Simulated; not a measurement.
Cartesian coordinates in Å:
```
C 0.8744 0.9826 0.6372
C 0.1512 1.0241 -0.6826
C 0.0442 -0.3581 -1.2727
C -1.1488 0.2669 -0.5992
C -0.9646 -0.6762 0.6020
C 0.4248 -0.3769 1.1023
C 0.2285 -1.3010 -0.0715
H 1.9603 1.0417 0.5171
H 0.5508 1.7800 1.3128
H 0.2195 1.8739 -1.3500
H 0.2017 -0.5930 -2.3155
H -2.0826 0.6036 -1.0258
H -1.7423 -1.1382 1.1927
H 0.7408 -0.7948 2.0498
H 0.5421 -2.3346 -0.0968
```

Charge 0, multiplicity 1.

Question: List the CAM-B3LYP/def2-TZVPP orbital energies in eV. (An estimate is asked.)

Answer: Computed: Occupied: -278.80, -278.80, -278.78, -278.78, -278.78, -278.77, -278.53, -28.09, -23.57, -22.18, -19.44, -17.47, -17.02, -16.62, -16.06, -13.82, -13.67, -13.60, -12.51, -11.30, -11.06, -10.25, -9.32, -9.02, -7.73. Lowest empty: 2.35, 2.90, 3.10, 3.19, 3.81, 3.82, 3.89, 3.90.
